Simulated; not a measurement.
Results of Hartree–Fock (PAW) for zinc-blende HgS (metastable phase).

Settings: plane-wave cutoff 460 eV, 8×8×8 k mesh, Fermi–Dirac smearing 0.01 eV, scalar-relativistic PAW data made under PBE.

The direct gap at Γ against volume; x = 100 ln(V/27.739 Å³). One gap is withheld.

| V (Å³/atom) | x | gap (eV) |
|---|---|---|
| 26.436 | -4.81 | ? |
| 27.132 | -2.21 | 6.315 |
| 27.739 | 0.00 | 6.254 |
| 28.523 | 2.79 | 6.175 |
| 29.219 | 5.20 | 6.104 |

Question: Fit a straight line to the rows shown, give the volume deformation potential and predict the withheld gap.

Answer: Means of the 4 rows: x̄ = 1.445, ȳ = 6.2120 eV. Σ(x − x̄)(y − ȳ) = -0.8925 and Σ(x − x̄)² = 31.356, so the slope is -0.0285 eV per unit of x, and the deformation potential dE_g/d ln V is 100 times this slope. At x = -4.81: 6.2120 + (-0.0285) × (-4.81 − (1.445)) = 6.390 eV. The run gives 6.384 eV, 0.006 eV below the line, as the curve bends the same way over all rows.

Spin–orbit coupling is not included.

Note: the cell is over a tenth larger in volume than the published one. It lies near the Hartree–Fock equilibrium volume (27.85 Å³/atom); lacking correlation, Hartree–Fock tends to overestimate the lattice constants of such heavy-element compounds.

The program is an electronic-structure code.
